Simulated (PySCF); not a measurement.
# doublet C2H6O+ at 6 levels

We compute a comparison of 6 runs (UHF/STO-3G, UB3LYP/6-31G*, UB3LYP/cc-pVDZ, UCAM-B3LYP/cc-pVDZ, UM06-2X/cc-pVDZ, USCS-MP2/cc-pVDZ) of doublet C2H6O+. The job is set up through a Python script.

Program for the calculation: PySCF 2.14.0.

3 further runs of the same task are left out: 3 set aside as unsound or not needed.

**1. The molecule**

C2H6O+ has 9 atoms, charge +1, and is taken as a doublet. As SMILES of the parent species, `CCO`. The shape is that of a PBE0-D4/def2-TZVP optimisation. This is one conformer, not always the lowest. That shape belongs to the parent species and isn't relaxed for this state.

Bond lengths: C1–C2 1.513 Å, C2–O3 1.413 Å, C1–H4 1.093 Å, C1–H5 1.092 Å, C1–H6 1.095 Å, C2–H7 1.093 Å, C2–H8 1.099 Å, O3–H9 0.961 Å. Some angles: C1–C2–O3 112.9°, C1–C2–H7 110.3°, C1–C2–H8 110.2°, O3–C2–H7 105.5°, O3–C2–H8 110.8°, C2–C1–H4 110.8°, C2–C1–H5 110.6°, C2–C1–H6 111.1°, C2–O3–H9 108.2°, H7–C2–H8 107.0°.

**2. A single-point energy at UHF/STO-3G (run 1)**

File geometry.xyz:

```xyz
9

C     -0.536400     0.571600    -0.468400
C      0.307400    -0.600000    -0.015300
O      1.205500    -0.261400     1.021600
H     -1.182000     0.285400    -1.302900
H      0.097600     1.400900    -0.789000
H     -1.181600     0.928100     0.340800
H      0.932300    -0.956600    -0.837500
H     -0.337800    -1.437600     0.285600
H      0.695000     0.069600     1.765000
```

File calc.py:

```python
from pyscf import gto, scf

molecule = gto.M(
    atom='geometry.xyz',
    charge=1,
    spin=1,
    verbose=4,
    basis='sto-3g',
    max_memory=1860,
)

hf = scf.UHF(molecule)
hf.conv_tol = 1e-10
hf.kernel()
if not hf.converged:
    hf = hf.newton().run(hf.mo_coeff, hf.mo_occ)

energy = hf.e_tot
print(f'total energy: {energy:.8f} hartree')
```

On the command line:

```bash
$ OMP_NUM_THREADS=1 python calc.py
```

Output:

```text
PySCF version 2.14.0

[... 109 lines left out ...]
converged SCF energy = -151.872214465482  <S^2> = 0.75719595  2S+1 = 2.0071831
total energy: -151.87221447 hartree
```

Run time: 0.72 s. Hardware: 1 thread of Arm Neoverse V1, shared host; peak memory 0.099 GiB.

**3. The energy at UB3LYP/6-31G(d) (spherical functions) (run 2)**

File mol.xyz:

```xyz
9
C2H6O
C     -0.536400     0.571600    -0.468400
C      0.307400    -0.600000    -0.015300
O      1.205500    -0.261400     1.021600
H     -1.182000     0.285400    -1.302900
H      0.097600     1.400900    -0.789000
H     -1.181600     0.928100     0.340800
H      0.932300    -0.956600    -0.837500
H     -0.337800    -1.437600     0.285600
H      0.695000     0.069600     1.765000
```

File calc.py:

```python
from pyscf import gto, dft

molecule = gto.M(
    atom='mol.xyz',
    verbose=3,
    max_memory=1860,
    basis='6-31g*',
    charge=1,
    spin=1,
)

calc0 = dft.UKS(molecule)
calc0.xc = 'b3lyp'
calc0.conv_tol = 1e-10
calc0.grids.level = 5
calc0.kernel()
if not calc0.converged:
    calc0 = calc0.newton().run(calc0.mo_coeff, calc0.mo_occ)

energy = calc0.e_tot
print(f'total energy: {energy:.8f} hartree')
```

On the command line:

```bash
$ OMP_NUM_THREADS=1 python calc.py
```

Output:

```text
WARN: HOMO -0.358155078290806 >= LUMO -0.358155078290805

converged SCF energy = -154.653452161998  <S^2> = 0.75357916  2S+1 = 2.003576
total energy: -154.65345216 hartree
```

Run time: 21 s. Hardware: 1 thread of Arm Neoverse V1, shared host; peak memory 0.32 GiB.

Runs 3 to 4 aren't shown in full; the table further down has their settings and results.

**4. A single-point energy at UM06-2X/cc-pVDZ (run 5)**

File run.py:

```python
from pyscf import gto, dft

mol = gto.Mole()
mol.atom = '''
C       -0.536400       0.571600      -0.468400
C        0.307400      -0.600000      -0.015300
O        1.205500      -0.261400       1.021600
H       -1.182000       0.285400      -1.302900
H        0.097600       1.400900      -0.789000
H       -1.181600       0.928100       0.340800
H        0.932300      -0.956600      -0.837500
H       -0.337800      -1.437600       0.285600
H        0.695000       0.069600       1.765000
'''
mol.charge = 1
mol.spin = 1
mol.basis = 'cc-pvdz'
mol.max_memory = 1860
mol.verbose = 3
mol.build()

myscf = dft.UKS(mol)
myscf.xc = 'm06-2x'
myscf.grids.level = 5
myscf.conv_tol = 1e-10
myscf.kernel()
if not myscf.converged:
    myscf = myscf.newton().run(myscf.mo_coeff, myscf.mo_occ)

energy = myscf.e_tot
print('E = %.10f Eh' % energy)
```

On the command line:

```bash
$ OMP_NUM_THREADS=1 python run.py
```

Output:

```text
WARN: HOMO -0.353750335109241 >= LUMO -0.353750335109239

converged SCF energy = -154.581699100454  <S^2> = 0.75460631  2S+1 = 2.004601
E = -154.5816991005 Eh
```

Run time: 77 s. Hardware: 1 thread of Arm Neoverse V1, shared host; peak memory 0.45 GiB.

**5. The energy at USCS-MP2/cc-pVDZ (run 6)**

mol.xyz, as its differences from that of step 3:

```diff
@@ -1,3 +1,3 @@
 9
-C2H6O
+
 C     -0.536400     0.571600    -0.468400
```

File calc.py:

```python
from pyscf import gto, mp

mol = gto.Mole()
mol.atom = 'mol.xyz'
mol.charge = 1
mol.verbose = 3
mol.basis = 'cc-pvdz'
mol.max_memory = 1860
mol.spin = 1
mol.build()

myscf = mol.UHF()
myscf.conv_tol = 1e-10
myscf.kernel()
if not myscf.converged:
    myscf = myscf.newton().run(myscf.mo_coeff, myscf.mo_occ)

pt = mp.MP2(myscf, frozen=3).run()
e_tot = myscf.e_tot + 1.2 * pt.e_corr_os + pt.e_corr_ss / 3
print('E = %.10f Eh' % e_tot)
```

On the command line:

```bash
$ OMP_NUM_THREADS=1 python calc.py
```

Output:

```text
converged SCF energy = -153.747420427631  <S^2> = 0.76078088  2S+1 = 2.010752
E(UMP2) = -154.18157678675  E_corr = -0.434156359119754
E(SCS-UMP2) = -154.181657301344  E_corr = -0.434236873713619
E = -154.1816573013 Eh
```

Wall time 2.3 s (1 thread of Arm Neoverse V1, shared host); peak memory 0.16 GiB.

**6. All runs side by side**

```
run                                level  integration grid  frozen core orbitals  energy (Eh)  HOMO energy (eV)  LUMO energy (eV)   ⟨S²⟩  wall time
  1                           UHF/STO-3G                 –                     –  -151.872214            -19.33             -4.34  0.757     0.72 s
  2  UB3LYP/6-31G* (spherical functions)                 5                     –  -154.653452            -16.17            -13.35  0.754       21 s
  3                       UB3LYP/cc-pVDZ                 5                     –  -154.665466            -16.12            -13.32  0.754       30 s
  4                   UCAM-B3LYP/cc-pVDZ                 5                     –  -154.582250            -17.76            -11.82  0.754       45 s
  5                      UM06-2X/cc-pVDZ                 5                     –  -154.581699            -17.64            -12.02  0.755       77 s
  6                     USCS-MP2/cc-pVDZ                 –                     3  -154.181657            -19.71             -6.84  0.761      2.3 s
```

**7. Outcome**

| quantity | value |
| --- | --- |
| run 6: total energy | -154.18166 Eh |
| run 6: HOMO energy (Hartree–Fock orbitals) (highest over α and β) | -19.71 eV |
| run 6: LUMO energy (Hartree–Fock orbitals) (lowest over α and β) | -6.84 eV |
| run 6: correlation energy (3 core orbitals frozen) | -434.2 mEh |
| run 6: ⟨S²⟩ of the reference determinant | 0.761 |

What this shows: Totals of different functionals can't be ranked against each other. In run 1 the basis is minimal, so the values are rough. All runs together took 2.9 min, the longest 77 s.
